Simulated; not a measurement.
Results at the PBE0-D4/def2-TZVP geometry: LUMO energy (B3LYP/def2-TZVPP) 0.17 eV; size of the dipole moment (PBE/def2-TZVPP) 1.91 D; HOMO energy (PBE/def2-TZVPP) -6.16 eV.

Each molecule was computed in one conformer, which needn't be the lowest.

Q: Which molecule gave them?
A. `CC1CCOCO1`
B. `COCOC=O`
C. `CC(=O)OC(C)C`
D. `C=CCCCC`

A: C. The others give `COCOC=O`: -0.32, 2.13, -6.47; `C=CCCCC`: 0.12, 0.42, -6.23; `CC1CCOCO1`: 1.00, 1.83, -6.04.

B3LYP here is the variant with VWN-RPA as its local correlation; programs differ in this.

Wall time of a run on species here: PBE0-D4/def2-TZVP vibrational analysis, 3.2 min. It ran on 4 threads (processor not recorded). Development build of the program.
